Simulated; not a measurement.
We consider fcc Ag, described by r²SCAN (PAW).

Numerical settings: plane-wave cutoff 600 eV, 28×28×28 k mesh, Fermi–Dirac smearing of the program's default width, no spin polarisation, scalar-relativistic PAW data made under PBE.

Computed at the level's own relaxed cell.

Hill averages of the elastic tensor: K = 103.1 GPa, G = 29.8 GPa. Volume 17.280 Å³/atom, mean atomic mass 107.868 u.

Question: Work out the density, the sound velocities of a polycrystal and the elastic Debye temperature at this level.

Answer: ρ = 1.66054 × 107.868/17.280 = 10.366 g/cm³. v_l = √[(K + 4G/3)/ρ] = 3.712 km/s and v_t = √(G/ρ) = 1.696 km/s. The mean follows from 3/v_m³ = 1/v_l³ + 2/v_t³: v_m = 1.912 km/s. Θ_D = (ħ/k_B) v_m (6π²/V)^(1/3) = 76.38 K Å s/km × 1.912 × 1.5077 Å⁻¹ = 220 K, counting all atoms of the cell.
